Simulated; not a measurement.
Reaction: CH3O2+ (SMILES O=C[OH2+]) → CH3O2+ (SMILES OC=[OH+])
Each species at its own B3LYP-D3(BJ)/def2-TZVP minimum, one conformer. Species 2 is the C2v conformer of protonated formic acid, with each O–H bond syn to the other oxygen. The conformer with one O–H syn and one anti lies lower, so the isomerisation energy to the most stable form is more negative than the one worked out here.

Total energies in hartree. Radicals and triplets start from unrestricted determinants; spin-orbit coupling is neglected. Correlated methods leave the cores frozen. No relativity.

```tsv
species	HF/cc-pVTZ	CCSD(T)/cc-pVTZ	HF/cc-pVQZ	CCSD(T)/cc-pVQZ	CCSD(T)/cc-pVDZ	CCSDT(Q)/cc-pVDZ
1: CH3O2+ (SMILES O=C[OH2+])	-189.10047	-189.76548	-189.11478	-189.82252	-189.57839	-189.58073
2: CH3O2+ (SMILES OC=[OH+])	-189.14072	-189.79308	-189.15488	-189.85019	-189.60405	-189.60597
```

Task: Work out the isomerisation energy (electronic) in kcal/mol: take Hartree-Fock from cc-pVQZ, extrapolate the CCSD(T) correlation energy as X^-3 (X = 3, 4), and add CCSDT(Q) - CCSD(T) in cc-pVDZ. 1 hartree = 627.51 kcal/mol.

Result: 
Species 1: correlation (64·(-0.70774) - 27·(-0.66501))/37 = -0.73892; step -0.00234; E1 = -189.11478 + (-0.73892) + (-0.00234) = -189.85604
Species 2: correlation (64·(-0.69531) - 27·(-0.65236))/37 = -0.72665; step -0.00192; E2 = -189.15488 + (-0.72665) + (-0.00192) = -189.88345
-1·E1 +1·E2 = -0.02741 hartree = -17.2 kcal/mol.
